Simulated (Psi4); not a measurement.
# CH4MgO (SMILES C[O][MgH]): CCSD(T)/cc-pVDZ (sweep point 5)

What is the energy change on altering one bond length of CH4MgO at CCSD(T)/cc-pVDZ (sweep point 5)? 

The results are computed with Psi4 1.11.

### 1 Starting point

The species is CH4MgO (7 atoms), meant as a singlet with charge 0. As SMILES, `C[O][MgH]`. The coordinates come from a PBE0-D4/def2-TZVP relaxation.

Bond lengths: C1–O2 1.376 Å, O2–Mg3 1.763 Å, C1–H4 1.100 Å, C1–H5 1.100 Å, C1–H6 1.100 Å, Mg3–H7 1.690 Å. Angles: C1–O2–Mg3 180.0°, O2–C1–H4 111.8°, O2–C1–H5 111.8°, O2–C1–H6 111.8°, O2–Mg3–H7 180.0°, H4–C1–H5 107.0°, H4–C1–H6 107.0°, H5–C1–H6 107.0°.

### 2 The energy at CCSD(T)/cc-pVDZ (sweep point 5)

Contents of calc.dat:

```
memory 1.6 GB

molecule geom {
  0 1
  C     -0.635000     0.951300    -0.089400
  O      0.128300    -0.189100     0.009300
  Mg     1.107300    -1.649800     0.135000
  H     -0.913300     1.167900    -1.131200
  H     -0.101600     1.834300     0.291900
  H     -1.570400     0.867800     0.483200
  H      2.046100    -3.050400     0.255500
  units angstrom
  symmetry c1
}

set {
  basis           cc-pVDZ
  puream          true
  scf_type        pk
  num_frozen_docc 3
}

result, w = energy('ccsd(t)', return_wfn=True)
```

On the command line:

```bash
$ psi4 calc.dat calc.out -n 1
```

calc.out:

```text
[...]
  Running in c1 symmetry.
[...]
  Nuclear repulsion =   86.250554313949721
[...]
  Multiplicity = 1
[...]
  Nalpha       = 15
  Nbeta        = 15
[...]
    Number of basis functions: 66
[...]
   @RHF iter   1:  -314.56102688541938   -9.22439e-01   7.76402e-03 DIIS/ADIIS
[...]
   @RHF iter  10:  -314.68257673236923   -3.92220e-12   4.08388e-09 DIIS
[...]
    Orbital Energies [Eh]
    ---------------------
    Doubly Occupied:
       1A    -49.020405     2A    -20.487115     3A    -11.252964
       4A     -3.764361     5A     -2.284777     6A     -2.284777
       7A     -2.282934     8A     -1.272425     9A     -0.875657
      10A     -0.584426    11A     -0.581451    12A     -0.581422
      13A     -0.398115    14A     -0.395184    15A     -0.395171
[...]
  @RHF Final Energy:  -314.68257673236923
   => Energetics <=
    Nuclear Repulsion Energy =             86.2505543139497206
    One-Electron Energy =                -608.9438937518639250
    Two-Electron Energy =                 208.0107627055450052
    Total Energy =                       -314.6825767323692276
[...]
 Multipole Moments:
 ------------------------------------------------------------------------------------
     Multipole            Electronic (a.u.)      Nuclear  (a.u.)        Total (a.u.)
 ------------------------------------------------------------------------------------
 L = 1.  Multiply by 2.5417464519 to convert [e a0] to [Debye]
 Dipole X            :          1.8025173           -1.8650541           -0.0625368
 Dipole Y            :         -2.6928380            2.7865159            0.0936779
 Dipole Z            :          0.2330443           -0.2412318           -0.0081874
 Magnitude           :                                                    0.1129311
[...]
      * MP2 total energy                      = -315.053517979403068
[...]
      * CCSD total energy                     = -315.081949623734090
[...]
      * CCSD(T) total energy                  = -315.090873005955871
[...]
```

Wall time 18 s (1 thread of Intel Xeon Platinum 8488C (Sapphire Rapids), shared host); peak memory 0.36 GiB.

### 3 The distorted shape

Contents of input.inp:

```
memory 1.6 GB

molecule {
  0 1
  C     -0.412351     0.778013     0.744072
  O      0.350949    -0.362387     0.842772
  Mg     1.329949    -1.823087     0.968472
  H     -0.913300     1.167900    -1.131200
  H      0.121049     1.661013     1.125372
  H     -1.347751     0.694513     1.316672
  H      2.268749    -3.223687     1.088972
  symmetry c1
}

set {
  basis           cc-pVDZ
  puream          true
  scf_type        pk
  num_frozen_docc 3
}

result, w = energy("ccsd(t)", return_wfn=True)
```

On the command line:

```bash
$ psi4 input.inp input.out -n 1
```

input.out:

```text
[...]
  Running in c1 symmetry.
[...]
  Nuclear repulsion =   83.992250553837891
[...]
  Multiplicity = 1
[...]
  Nalpha       = 15
  Nbeta        = 15
[...]
    Number of basis functions: 66
[...]
   @RHF iter   1:  -314.40883827459641   -1.11035e+00   7.84554e-03 DIIS/ADIIS
[...]
   @RHF iter  11:  -314.55359970002542   -7.44649e-12   6.62544e-09 DIIS
[...]
    Orbital Energies [Eh]
    ---------------------
    Doubly Occupied:
       1A    -49.043113     2A    -20.532569     3A    -11.343200
       4A     -3.786406     5A     -2.306635     6A     -2.306596
       7A     -2.305288     8A     -1.310712     9A     -0.874569
      10A     -0.622957    11A     -0.620864    12A     -0.522804
      13A     -0.433658    14A     -0.409238    15A     -0.320724
[...]
  @RHF Final Energy:  -314.55359970002542
   => Energetics <=
    Nuclear Repulsion Energy =             83.9922505538378914
    One-Electron Energy =                -603.6130366680022235
    Two-Electron Energy =                 205.0671864141388596
    Total Energy =                       -314.5535997000254156
[...]
 Multipole Moments:
 ------------------------------------------------------------------------------------
     Multipole            Electronic (a.u.)      Nuclear  (a.u.)        Total (a.u.)
 ------------------------------------------------------------------------------------
 L = 1.  Multiply by 2.5417464519 to convert [e a0] to [Debye]
 Dipole X            :          2.3802797           -2.0586822            0.3215975
 Dipole Y            :         -3.2396349            2.9372160           -0.3024188
 Dipole Z            :          1.9050678           -0.9660659            0.9390020
 Magnitude           :                                                    1.0375966
[...]
      * MP2 total energy                      = -314.936925372704991
[...]
      * CCSD total energy                     = -314.972963418554230
[...]
      * CCSD(T) total energy                  = -314.986829361931257
[...]
```

It took 20 s on 1 thread of Intel Xeon Platinum 8488C (Sapphire Rapids), shared host; peak memory 0.36 GiB.

### 4 Results

Level: CCSD(T)/cc-pVDZ (sweep point 5), 3 core orbitals frozen.

| quantity | value |
| --- | --- |
| first shape: total energy | -315.09087 Eh |
| first shape: HOMO energy (Hartree–Fock orbitals) | -10.75 eV |
| first shape: LUMO energy (Hartree–Fock orbitals) | 1.83 eV |
| first shape: HOMO–LUMO gap (Hartree–Fock orbitals) | 12.58 eV |
| first shape: correlation energy (3 core orbitals frozen) | -408.3 mEh |
| first shape: (T) correction | -8.92 mEh |
| first shape: T1 diagnostic | 0.012 |
| distorted shape: total energy | -314.98683 Eh |
| distorted shape: HOMO energy (Hartree–Fock orbitals) | -8.73 eV |
| distorted shape: LUMO energy (Hartree–Fock orbitals) | 1.44 eV |
| distorted shape: HOMO–LUMO gap (Hartree–Fock orbitals) | 10.17 eV |
| distorted shape: correlation energy (3 core orbitals frozen) | -433.2 mEh |
| distorted shape: (T) correction | -13.87 mEh |
| distorted shape: T1 diagnostic | 0.020 |
| energy change with the C1–H4 bond stretched from 1.100 to 1.980 Å | 2.831 eV |

In words: With the C1–H4 bond stretched from 1.100 to 1.980 Å the energy rises by 2.83 eV (273 kJ/mol). The first shape isn't relaxed at this level, so the change isn't measured from a minimum. The triples (first shape) make up 2.2 % of the correlation energy. The triples (distorted shape) make up 3.2 % of the correlation energy.
